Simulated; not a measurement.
fcc Rh was calculated with LDA (PAW).

Numerical settings: plane-wave cutoff 520 eV, 18×18×18 k mesh, Fermi–Dirac smearing 0.1 eV, perturbation theory, force constants from a 6×6×6 q mesh, no spin polarisation, scalar-relativistic PAW data made under PBE.

Quasi-harmonic results against temperature at zero pressure (zero-point motion included, B isothermal):

```csv
T (K),a (Å),linear α (10⁻⁶/K),B (GPa),C_P (J/K per mol of atoms),Grüneisen γ
200,3.7600,6.80,309.5,22.31,2.28
400,3.7657,8.01,300.7,25.76,2.30
500,3.7688,8.34,296.0,26.59,2.31
600,3.7720,8.63,291.3,27.29,2.31
700,3.7753,8.92,286.5,27.96,2.32
800,3.7787,9.21,281.5,28.62,2.32
1000,3.7859,9.84,271.1,29.99,2.33
```

The crystal is taken as a harmonic solid at every temperature: melting, phase changes and anharmonicity beyond the change of volume are not seen. The heat capacity includes the share of the metal's electrons, which lifts it further above 3R as the temperature rises.
